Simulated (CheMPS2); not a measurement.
# BClO (boron chloride oxide): DMRG/STO-3G

What is the vertical singlet–triplet gap of BClO (boron chloride oxide) at DMRG/STO-3G? 

Program for the calculation: CheMPS2 1.8.12.

4 further runs of the same task are left out: 2 that didn't finish, 2 set aside as unsound or not needed.

## (1) The molecule

The species is BClO (3 atoms), meant as a singlet with charge 0. SMILES: `O=BCl`. Geometry: relaxed at GFN2-xTB.

Bond lengths: O1–B2 1.193 Å, B2–Cl3 1.639 Å. Angles: O1–B2–Cl3 179.9°.

## (2) A single-point energy at DMRG/STO-3G

File prepare.py:

```python
from pyscf import ao2mo, cc, dft, gto, mcscf, mp, scf
from pyscf.tools import fcidump

geom = [
    ("O", (1.019560, 0.606200, 0.626990)),
    ("B", (0.113080, 0.066620, 0.069470)),
    ("Cl", (-1.132640, -0.672810, -0.696460)),
]
mol = gto.M(
    atom=geom,
    basis="sto-3g",
    charge=0,
    spin=0,
    verbose=3,
)
print("nao: %d" % (mol.nao))
mf = scf.RHF(mol)
mf.conv_tol = 1e-10
mf.max_cycle = 200
mf.kernel()
if not mf.converged:
    mf = mf.newton().run(mf.mo_coeff, mf.mo_occ)
print("E(SCF): %.10f" % (mf.e_tot))
ref = mf
pt = mp.MP2(ref, frozen=7).run()
mycc = cc.CCSD(ref, frozen=7)
mycc.max_cycle = 150
mycc.kernel()
print(f"MP2 total energy: {pt.e_tot:.10f}")
if mycc.converged:
    print(f"CCSD total energy: {mycc.e_tot:.10f}")
    print(f"E(CCSD(T)): {mycc.e_tot + mycc.ccsd_t():.10f}")
    print(f"T1: {mycc.get_t1_diagnostic():.4f}")
ks = dft.RKS(mol, xc="m062x").set(conv_tol=1e-9, verbose=3).run()
if ks.converged:
    print(f"E(M06-2X): {ks.e_tot:.8f}")
ks = dft.RKS(mol, xc="blyp").set(conv_tol=1e-9, verbose=3).run()
if ks.converged:
    print("E(BLYP): %.8f" % (ks.e_tot))
ks = dft.RKS(mol, xc="r2scan").set(conv_tol=1e-9, verbose=3).run()
if ks.converged:
    print(f"E(r2SCAN): {ks.e_tot:.8f}")
occ_no, mo = mcscf.addons.make_natural_orbitals(mp.MP2(mf, frozen=7).run())
mf.mo_coeff = mo
cas = mcscf.CASCI(mf, 12, 16)
h1, ecore = cas.get_h1eff()
fcidump.from_integrals("FCIDUMP", h1, cas.get_h2eff(), 12, 16, nuc=ecore, ms=0)
ci = mcscf.CASCI(mf, 12, (8, 8))
ci.fix_spin_(ss=0)
ci.fcisolver.conv_tol = 1e-10
ci.fcisolver.max_cycle = 200
ci.kernel()
print("E(FCI): %.10f" % (ci.e_tot))
```

File chemps2.input:

```
FCIDUMP = FCIDUMP
GROUP = 0
MULTIPLICITY = 1
NELECTRONS = 16
IRREP = 0
EXCITATION = 0
SWEEP_STATES = 50, 75, 100, 100
SWEEP_ENERGY_CONV = 1e-04, 1e-04, 1e-04, 1e-06
SWEEP_MAX_SWEEPS = 2, 4, 4, 6
SWEEP_NOISE_PREFAC = 0.05, 0.05, 0.005, 0.0
SWEEP_DVDSON_RTOL = 1e-04, 1e-04, 1e-04, 1e-05
NOCC = 0
NACT = 12
NVIR = 0
MOLCAS_FIEDLER = FALSE
PRINT_CORR = FALSE
TMP_FOLDER = .
```

On the command line:

```bash
$ python prepare.py && chemps2 --file=chemps2.input
```

What it wrote:

```text
$ python prepare.py
nao: 19
converged SCF energy = -552.862726915859
E(SCF): -552.8627269159
E(RMP2) = -552.990612974129  E_corr = -0.127886058270519
E(SCS-RMP2) = -552.988201124122  E_corr = -0.125474208263433
E(CCSD) = -552.9950625838383  E_corr = -0.1323356679792577
MP2 total energy: -552.9906129741
CCSD total energy: -552.9950625838
CCSD(T) correction = -0.00771262858954244
E(CCSD(T)): -553.0027752124
T1: 0.0182
converged SCF energy = -554.003176898257
E(M06-2X): -554.00317690
converged SCF energy = -553.896481542659
E(BLYP): -553.89648154
converged SCF energy = -553.937401326436
E(r2SCAN): -553.93740133
E(RMP2) = -552.990612974129  E_corr = -0.127886058270519
E(SCS-RMP2) = -552.988201124122  E_corr = -0.125474208263433
CASCI E = -553.003411585799  E(CI) = -55.3817528600806  S^2 = 0.0000000
E(FCI): -553.0034115858

$ chemps2 --file=chemps2.input

Running chemps2 version 1.8.12 () with the following options:

   FCIDUMP            = FCIDUMP
   GROUP              = c1
   MULTIPLICITY       = 1
   NELECTRONS         = 16
   IRREP              = A
   EXCITATION         = 0
   SWEEP_STATES       = [ 50 ; 75 ; 100 ; 100 ]
   SWEEP_ENERGY_CONV  = [ 0.0001 ; 0.0001 ; 0.0001 ; 1e-06 ]
   SWEEP_MAX_SWEEPS   = [ 2 ; 4 ; 4 ; 6 ]
   SWEEP_NOISE_PREFAC = [ 0.05 ; 0.05 ; 0.005 ; 0 ]
   SWEEP_DVDSON_RTOL  = [ 0.0001 ; 0.0001 ; 0.0001 ; 1e-05 ]
   NOCC               = [ 0 ]
   NACT               = [ 12 ]
   NVIR               = [ 0 ]
   MOLCAS_2RDM        =
   MOLCAS_3RDM        =
   MOLCAS_F4RDM       =
   MOLCAS_FOCK        =
   MOLCAS_FIEDLER     = FALSE
   MOLCAS_MPS         = FALSE
   MOLCAS_STATE_AVG   = FALSE
   PRINT_CORR         = FALSE
   TMP_FOLDER         = .

CheMPS2::Hamiltonian : Reading FCIDUMP file FCIDUMP
CheMPS2::Hamiltonian : Finished reading FCIDUMP file FCIDUMP

   CheMPS2: a spin-adapted implementation of DMRG for ab initio quantum chemistry

   Stats: nIt(DAVIDSON) = 12
Energy at sites (10, 11) is -550.261621887048
   Stats: nIt(DAVIDSON) = 32
Energy at sites (9, 10) is -551.247778930654
   Stats: nIt(DAVIDSON) = 49
Energy at sites (8, 9) is -552.91863879056
   Stats: nIt(DAVIDSON) = 10
Energy at sites (7, 8) is -552.971601782009
   Stats: nIt(DAVIDSON) = 7
Energy at sites (6, 7) is -552.961275457446
   Stats: nIt(DAVIDSON) = 6
Energy at sites (5, 6) is -552.965377609733
   Stats: nIt(DAVIDSON) = 6
Energy at sites (4, 5) is -552.966696942517
   Stats: nIt(DAVIDSON) = 6
Energy at sites (3, 4) is -552.967401027397
   Stats: nIt(DAVIDSON) = 2
Energy at sites (2, 3) is -552.967389435298
   Stats: nIt(DAVIDSON) = 1
Energy at sites (1, 2) is -552.967389435298
******************************************************************
***  Information on left sweep 0 of instruction 0:
***     Elapsed wall time        = 2.097926 seconds
***     Minimum energy           = -552.971601782009
***     Maximum discarded weight = 0
******************************************************************
   Stats: nIt(DAVIDSON) = 1
Energy at sites (0, 1) is -552.967389435298
   Stats: nIt(DAVIDSON) = 1
Energy at sites (1, 2) is -552.967389435298
   Stats: nIt(DAVIDSON) = 1
Energy at sites (2, 3) is -552.967389435298
   Stats: nIt(DAVIDSON) = 3
Energy at sites (3, 4) is -552.967401025407
   Stats: nIt(DAVIDSON) = 5
Energy at sites (4, 5) is -552.967439887635
   Stats: nIt(DAVIDSON) = 7
Energy at sites (5, 6) is -552.968518279496
   Stats: nIt(DAVIDSON) = 8
Energy at sites (6, 7) is -552.970345916731
   Stats: nIt(DAVIDSON) = 10
Energy at sites (7, 8) is -552.998619274067
   Stats: nIt(DAVIDSON) = 5
Energy at sites (8, 9) is -552.99808048142
   Stats: nIt(DAVIDSON) = 1
Energy at sites (9, 10) is -552.99808048142
******************************************************************
***  Information on right sweep 0 of instruction 0:
***     Elapsed wall time        = 1.079025 seconds
***     Minimum energy           = -552.998619274067
***     Maximum discarded weight = 0.000170813940613067
***     Energy difference with respect to previous leftright sweep = 552.99808048142
******************************************************************
[... 10 site updates ...]
******************************************************************
***  Information on left sweep 1 of instruction 0:
***     Elapsed wall time        = 0.598971 seconds
***     Minimum energy           = -553.001579143074
***     Maximum discarded weight = 0.000170805502905808
******************************************************************
[... 10 site updates ...]
******************************************************************
***  Information on right sweep 1 of instruction 0:
***     Elapsed wall time        = 0.54371 seconds
***     Minimum energy           = -553.002179772801
***     Maximum discarded weight = 0.000169741072993059
***     Energy difference with respect to previous leftright sweep = 0.00357050835179962
******************************************************************
***  Information on completed instruction 0:
***     The reduced virtual dimension DSU(2)               = 50
***     The total number of reduced MPS variables          = 6470
***     Minimum energy encountered during all instructions = -553.002179772801
***     Minimum energy encountered during the last sweep   = -553.002179772801
***     Maximum discarded weight during the last sweep     = 0.000169741072993059
******************************************************************
[... 10 site updates ...]
******************************************************************
***  Information on left sweep 0 of instruction 1:
***     Elapsed wall time        = 0.706354 seconds
***     Minimum energy           = -553.002621333925
***     Maximum discarded weight = 2.12928972701122e-05
******************************************************************
[... 10 site updates ...]
******************************************************************
***  Information on right sweep 0 of instruction 1:
***     Elapsed wall time        = 0.696254 seconds
***     Minimum energy           = -553.002784954012
***     Maximum discarded weight = 3.20446431919729e-05
***     Energy difference with respect to previous leftright sweep = 0.00108590528509467
******************************************************************
[... 10 site updates ...]
******************************************************************
***  Information on left sweep 1 of instruction 1:
***     Elapsed wall time        = 0.688173 seconds
***     Minimum energy           = -553.002894139199
***     Maximum discarded weight = 3.53515045129376e-05
******************************************************************
[... 10 site updates ...]
******************************************************************
***  Information on right sweep 1 of instruction 1:
***     Elapsed wall time        = 0.692795 seconds
***     Minimum energy           = -553.002913237114
***     Maximum discarded weight = 3.72783011914106e-05
***     Energy difference with respect to previous leftright sweep = 6.08803500199429e-05
******************************************************************
***  Information on completed instruction 1:
***     The reduced virtual dimension DSU(2)               = 75
***     The total number of reduced MPS variables          = 12927
***     Minimum energy encountered during all instructions = -553.002913237114
***     Minimum energy encountered during the last sweep   = -553.002913237114
***     Maximum discarded weight during the last sweep     = 3.72783011914106e-05
******************************************************************
[... 10 site updates ...]
******************************************************************
***  Information on left sweep 0 of instruction 2:
***     Elapsed wall time        = 0.91412 seconds
***     Minimum energy           = -553.003087708755
***     Maximum discarded weight = 1.58295907549708e-05
******************************************************************
[... 10 site updates ...]
******************************************************************
***  Information on right sweep 0 of instruction 2:
***     Elapsed wall time        = 0.902969 seconds
***     Minimum energy           = -553.003212194617
***     Maximum discarded weight = 2.50805402004417e-05
***     Energy difference with respect to previous leftright sweep = 0.000364994236861094
******************************************************************
[... 10 site updates ...]
******************************************************************
***  Information on left sweep 1 of instruction 2:
***     Elapsed wall time        = 0.931786 seconds
***     Minimum energy           = -553.003300383602
***     Maximum discarded weight = 2.88573143893594e-05
******************************************************************
[... 10 site updates ...]
******************************************************************
***  Information on right sweep 1 of instruction 2:
***     Elapsed wall time        = 0.89598 seconds
***     Minimum energy           = -553.003306793106
***     Maximum discarded weight = 2.91138342402963e-05
***     Energy difference with respect to previous leftright sweep = 4.58323253269555e-05
******************************************************************
***  Information on completed instruction 2:
***     The reduced virtual dimension DSU(2)               = 100
***     The total number of reduced MPS variables          = 19790
***     Minimum energy encountered during all instructions = -553.003306793106
***     Minimum energy encountered during the last sweep   = -553.003306793106
***     Maximum discarded weight during the last sweep     = 2.91138342402963e-05
******************************************************************
[... 10 site updates ...]
******************************************************************
***  Information on left sweep 0 of instruction 3:
***     Elapsed wall time        = 1.231318 seconds
***     Minimum energy           = -553.003307226655
***     Maximum discarded weight = 2.89033206346329e-05
******************************************************************
[... 10 site updates ...]
******************************************************************
***  Information on right sweep 0 of instruction 3:
***     Elapsed wall time        = 1.216974 seconds
***     Minimum energy           = -553.003307609299
***     Maximum discarded weight = 2.89406032073267e-05
***     Energy difference with respect to previous leftright sweep = 3.64648144568491e-07
******************************************************************
***  Information on completed instruction 3:
***     The reduced virtual dimension DSU(2)               = 100
***     The total number of reduced MPS variables          = 19790
***     Minimum energy encountered during all instructions = -553.003307609299
***     Minimum energy encountered during the last sweep   = -553.003307609299
***     Maximum discarded weight during the last sweep     = 2.89406032073267e-05
******************************************************************
```

Wall time 27 s (1 thread of Arm Neoverse N1, shared host); peak memory 0.17 GiB.

(Continued in part 2 of 2.)
